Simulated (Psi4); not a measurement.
# B3LYP/6-31G(d) (spherical functions) run of AlH3Cl− (SMILES [AlH3-][Cl])

What is the vertical ionisation energy of AlH3Cl− at B3LYP/6-31G* (spherical functions)? 

The calculation is run with Psi4 1.11.

**1. The system as given**

AlH3Cl−: 5 atoms, total charge -1, spin state singlet. SMILES: `[AlH3-][Cl]`. Geometry: a GFN2-xTB relaxation, a rough one for these elements and not checked as a minimum.

Bond lengths: Al1–Cl2 2.098 Å, Al1–H3 1.609 Å, Al1–H4 1.608 Å, Al1–H5 1.608 Å. Angles: Cl2–Al1–H3 107.0°, Cl2–Al1–H4 107.0°, Cl2–Al1–H5 107.1°, H3–Al1–H4 111.8°, H3–Al1–H5 111.7°, H4–Al1–H5 111.8°.

**2. A single-point energy at B3LYP/6-31G(d) (spherical functions)**

Input file calc.dat:

```
memory 1.6 GB

molecule m {
  -1 1
  Al     0.109160    -0.000440    -0.082500
  Cl    -1.562720    -0.002110     1.184250
  H      0.226090     1.478490    -0.704190
  H     -0.160190    -1.106410    -1.218300
  H      1.387660    -0.369540     0.820730
  symmetry c1
}

set globals {
  basis                6-31G*
  reference            rks
  puream               true
  e_convergence        1e-09
  d_convergence        1e-08
  scf_type             pk
  dft_radial_points    99
  dft_spherical_points 590
}

e, wfn = energy("b3lyp", return_wfn=True)
oeprop(wfn, "LOWDIN_CHARGES", "DIPOLE", "QUADRUPOLE", title="B3LYP")
```

Run with:

```sh
$ psi4 calc.dat calc.out -n 1
```

calc.out:

```text
[...]
  Running in c1 symmetry.
[...]
  Nuclear repulsion =   78.196689782907086
[...]
  Multiplicity = 1
[...]
  Nalpha       = 17
  Nbeta        = 17
[...]
    Number of basis functions: 42
[...]
   @RKS iter   1:  -704.44718527000418   -3.86130e-01   7.62230e-03 ADIIS/DIIS
[...]
   @RKS iter   9:  -704.53544586184285   -7.95808e-13   1.84977e-09 DIIS
[...]
    Orbital Energies [Eh]
    ---------------------
    Doubly Occupied:
       1A   -101.291926     2A    -55.803957     3A     -9.227071
       4A     -6.985625     5A     -6.982443     6A     -6.982441
       7A     -3.903072     8A     -2.457574     9A     -2.454265
      10A     -2.454260    11A     -0.596264    12A     -0.226406
      13A     -0.136670    14A     -0.132648    15A     -0.132617
      16A     -0.073251    17A     -0.073126
[...]
  @RKS Final Energy:  -704.53544586184285
   => Energetics <=
    Nuclear Repulsion Energy =             78.1966897829070859
    One-Electron Energy =               -1137.9148908524512080
    Two-Electron Energy =                 394.1283195388501781
    DFT Exchange-Correlation Energy =     -38.9455643311488160
    Empirical Dispersion Energy =           0.0000000000000000
    VV10 Nonlocal Energy =                  0.0000000000000000
    Total Energy =                       -704.5354458618428453
[...]
 Multipole Moments:
 ------------------------------------------------------------------------------------
     Multipole            Electronic (a.u.)      Nuclear  (a.u.)        Total (a.u.)
 ------------------------------------------------------------------------------------
 L = 1.  Multiply by 2.5417464519 to convert [e a0] to [Debye]
 Dipole X            :         -4.3209429            3.4416347           -0.8793081
 Dipole Y            :         -0.0090031            0.0059608           -0.0030423
 Dipole Z            :          3.2755895           -2.6086279            0.6669616
 Magnitude           :                                                    1.1036439
 L = 2.  Multiply by 1.3450342976 to convert [e a0^2] to [Debye ang]
 Quadrupole XX       :       -124.4902121           95.5676711          -28.9225410
 Quadrupole XY       :         -0.1010644            0.0938432           -0.0072212
[...]
```

Run time: 4.5 s. Hardware: 1 thread of Intel Xeon 6975P-C (Granite Rapids), shared host; peak memory 0.52 GiB.

**3. Doublet neutral AlH3Cl: energy and gradient at UB3LYP/6-31G(d) (spherical functions)**

Input file job.in:

```
memory 1600 mb

molecule geom {
  0 2
  Al     0.109160    -0.000440    -0.082500
  Cl    -1.562720    -0.002110     1.184250
  H      0.226090     1.478490    -0.704190
  H     -0.160190    -1.106410    -1.218300
  H      1.387660    -0.369540     0.820730
  units angstrom
  symmetry c1
}

set globals {
  reference uks
  puream true
  e_convergence 1e-09
  d_convergence 1e-08
  scf_type pk
  dft_radial_points 99
  dft_spherical_points 590
  maxiter 200
}

result, w = gradient('b3lyp/6-31G*', return_wfn=True)
oeprop(w, 'WIBERG_LOWDIN_INDICES', 'MULLIKEN_CHARGES', 'DIPOLE', title='B3LYP')
```

Run with:

```sh
$ psi4 -n 1 job.in job.out
```

job.out:

```text
[...]
  Running in c1 symmetry.
[...]
  Nuclear repulsion =   78.196689782907086
[...]
  Multiplicity = 2
[...]
  Nalpha       = 17
  Nbeta        = 16
[...]
    Number of basis functions: 42
[...]
   @UKS iter   1:  -704.33865348170934   -2.77598e-01   4.62519e-03 ADIIS/DIIS
[...]
   @UKS iter  17:  -704.37259029467498   -2.61480e-12   6.86382e-09 DIIS
[...]
   @S^2 Observed:                7.583382985E-01
[...]
  @UKS Final Energy:  -704.37259029467498
   => Energetics <=
    Nuclear Repulsion Energy =             78.1966897829070859
    One-Electron Energy =               -1129.8669324723275622
    Two-Electron Energy =                 385.9916188042544718
    DFT Exchange-Correlation Energy =     -38.6939664095089242
    Empirical Dispersion Energy =           0.0000000000000000
    VV10 Nonlocal Energy =                  0.0000000000000000
    Total Energy =                       -704.3725902946749784
[...]
  -Total Gradient:
     Atom            X                  Y                   Z
    ------   -----------------  -----------------  -----------------
       1       -0.012747232352     0.030628769146    -0.001397400359
       2        0.016874685854    -0.003726091767    -0.011480156224
       3       -0.002312449375    -0.013598565617     0.006658175478
       4        0.003622941540    -0.004472539765     0.009136951942
       5       -0.005440903504    -0.008831474892    -0.002915312767
[...]
 Multipole Moments:
 ------------------------------------------------------------------------------------
     Multipole            Electronic (a.u.)      Nuclear  (a.u.)        Total (a.u.)
 ------------------------------------------------------------------------------------
 L = 1.  Multiply by 2.5417464519 to convert [e a0] to [Debye]
 Dipole X            :         -3.2002871            3.4416347            0.2413477
 Dipole Y            :          0.3782984            0.0059608            0.3842591
 Dipole Z            :          2.2878381           -2.6086279           -0.3207898
 Magnitude           :                                                    0.5557067
[...]
  Mulliken Charges: (a.u.)
   Center  Symbol    Alpha    Beta     Spin     Total
       1    AL     6.37614  6.35836  0.01778  0.26550
       2    CL     8.71569  8.43109  0.28461 -0.14678
       3     H     0.69530  0.27611  0.41919  0.02860
       4     H     0.60635  0.46730  0.13905 -0.07365
       5     H     0.60652  0.46715  0.13937 -0.07367
   Total alpha = 17.00000, Total beta = 16.00000, Total charge = -0.00000
  Wiberg Bond Indices using Orthogonal Lowdin Orbitals:
  Total Bond Index:
[...]
```

Run time: 10 s. Hardware: 1 thread of Intel Xeon 6975P-C (Granite Rapids), shared host; peak memory 0.52 GiB.

**4. What came out**

At B3LYP/6-31G* (spherical functions):

```
                                                              quantity          value
                                         singlet AlH3Cl−: total energy  -704.53545 Eh
                                          singlet AlH3Cl−: HOMO energy       -1.99 eV
                                          singlet AlH3Cl−: LUMO energy        5.38 eV
singlet AlH3Cl−: HOMO–LUMO gap (to an unbound level, set by the basis)        7.37 eV
                                  doublet neutral AlH3Cl: total energy  -704.37259 Eh
                                 doublet neutral AlH3Cl: dipole moment         1.41 D
            doublet neutral AlH3Cl: HOMO energy (highest over α and β)       -7.84 eV
             doublet neutral AlH3Cl: LUMO energy (lowest over α and β)       -6.86 eV
                                          doublet neutral AlH3Cl: ⟨S²⟩          0.758
                      doublet neutral AlH3Cl: largest force on an atom     1.707 eV/Å
                   vertical detachment energy (to the doublet neutral)       4.432 eV
```

In words: The vertical ionisation energy comes to 4.43 eV (428 kJ/mol). −ε(HOMO) before ionisation, 1.99 eV, is 2.44 eV below this ionisation energy.
